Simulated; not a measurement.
`C=C(F)CS` and `C=C(C)F` differ in one atom or group.

PBE0-D4/def2-TZVP geometries, multiplicity 1. Each molecule was computed in one conformer, which needn't be the lowest.

```json
{"property": "size of the dipole moment (PBE/def2-TZVPP) / D", "`C=C(F)CS`": "1.32"}
{"property": "size of the dipole moment (B3LYP/def2-TZVPP) / D", "`C=C(F)CS`": "1.39"}
{"property": "zero-point energy (PBE0-D4/def2-TZVP) / kJ/mol", "`C=C(F)CS`": "190.2"}
{"property": "HOMO–LUMO gap (PBE/def2-TZVPP) / eV", "`C=C(F)CS`": "4.60"}
{"property": "HOMO energy (PBE0/def2-TZVPP) / eV", "`C=C(F)CS`": "-7.06"}
{"property": "LUMO energy (PBE0/def2-TZVPP) / eV", "`C=C(F)CS`": "-0.19"}
```

(1) What does the change do to each property? (Estimate.)

Answers

(1) Computed: 
```tsv
property	`C=C(C)F`	shift
size of the dipole moment (PBE/def2-TZVPP) / D	1.45	0.13
size of the dipole moment (B3LYP/def2-TZVPP) / D	1.56	0.17
zero-point energy (PBE0-D4/def2-TZVP) / kJ/mol	189.8	-0.4
HOMO–LUMO gap (PBE/def2-TZVPP) / eV	5.58	0.98
HOMO energy (PBE0/def2-TZVPP) / eV	-7.33	-0.27
LUMO energy (PBE0/def2-TZVPP) / eV	0.51	0.70
```

With PBE0 the HOMO falls by 0.27 eV and the LUMO rises by 0.70 eV, so the gap widens by about 0.97 eV. PBE moves the HOMO by -0.31 eV and ωB97M-V by -0.29 eV. The zero-point energy changes by -0.4 kJ/mol with -3 modes. Dipoles are sizes alone; their direction can turn.

B3LYP here is the variant with VWN-RPA as its local correlation; programs differ in this.

Positive LUMOs are unbound, so they and the gaps depend on the basis.

Wall times of runs on species here (9 to 10 atoms): PBE0-D4/def2-TZVPP single point (2 runs), 1.4 to 2.5 s each; B97M-V/def2-TZVPP single point (2 runs), 4.1 to 7 s each; wB97M-V/def2-TZVPP single point (2 runs), 5.5 to 9.5 s each; PBE0-D4/def2-TZVP relaxation (2 runs), 11 to 24 s each; PBE0-D4/def2-TZVP vibrational analysis (2 runs), 53 s to 2.2 min each. They ran on 4 threads of Arm Neoverse V1 (where recorded). Some hosts were shared with other jobs. The program was a development build.
